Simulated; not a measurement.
**One arrangement of a pair**

The pair of CO (SMILES [C-]#[O+], atoms 1–2) and CH2F2 (SMILES FCF, atoms 3–7), both closed shells, in one local arrangement (a lower one may exist), relaxed at PBE0-D4/def2-TZVP:

```xyz
7
angstrom
C -0.0268 -0.2982 -2.2863
O -0.6920 0.2556 -3.0016
F -1.0953 -0.3527 0.8367
C 0.1945 -0.0362 1.0928
F 0.4330 1.2056 0.6126
H 0.3457 -0.0287 2.1756
H 0.8409 -0.7453 0.5702
```

Computed with an electronic-structure code (basis: def2-TZVPPD, with def2-QZVPPD for the basis limit); correlated methods freeze the cores. B3LYP uses VWN-RPA correlation. Extrapolation: Hartree–Fock as exp(−7.88 √X), correlation as X^−2.97. Interaction energies count from these two fragments, frozen as in the pair, with the counterpoise correction; negative means bound.

Problem. What is the interaction energy by CCSD(T) at an estimated basis limit (MP2 extrapolated from triple and quadruple zeta, plus CCSD(T) − MP2 in triple zeta)? (An estimate is asked for; the value comes from the calculation.)

Solution. By the calculation: -5.0 kJ/mol. Hartree–Fock alone gives 0.2 kJ/mol at the basis limit, so without correlation the pair would not bind at this distance. It counts from the two fragments frozen as in the pair.

The same quantity by other methods in triple zeta, and each one's difference from that estimate:
| method | E_int (kJ/mol) | difference |
| --- | --- | --- |
| PBE-D4 | -5.6 | -0.6 |
| revPBE-D4 | -4.2 | 0.8 |
| BLYP-D4 | -4.0 | 1.0 |
| r2SCAN-D4 | -4.9 | 0.1 |
| B97M-V | -5.3 | -0.2 |
| PBE0-D4 | -5.1 | -0.1 |
| B3LYP-D4 | -4.6 | 0.4 |
| HSE06-D4 | -5.1 | -0.1 |
| wB97X-V | -5.4 | -0.4 |
| wB97M-V | -5.1 | -0.1 |
| B2PLYP | -2.5 | 2.5 |
| HF | 0.2 | 5.2 |
| MP2 | -4.6 | 0.4 |
| CCSD | -3.8 | 1.3 |
| CCSD(T) | -4.5 | 0.5 |
Differences are method less estimate.

Problem. Which atoms make the shortest contact between the fragments?

Solution. C1 and H7, 3.02 Å apart.

Basis-set superposition shift (counterpoise-corrected less uncorrected): CCSD(T) 1.3; MP2 1.3; HF 0.1; PBE0-D4 0.2; wB97M-V 0.2 kJ/mol.

T1 diagnostic: at most 0.020.

For scale, one of the runs: CCSD(T)/def2-TZVPPD, 228 basis functions, launched by `dft run in.yaml --threads 4 --pin off --events-out ev --progress --plain --max-ram 9574MiB`. Time: 100 s of wall clock on 4 CPU threads of an Arm Neoverse V1; the host was shared. Peak host memory: 4.2 GiB.
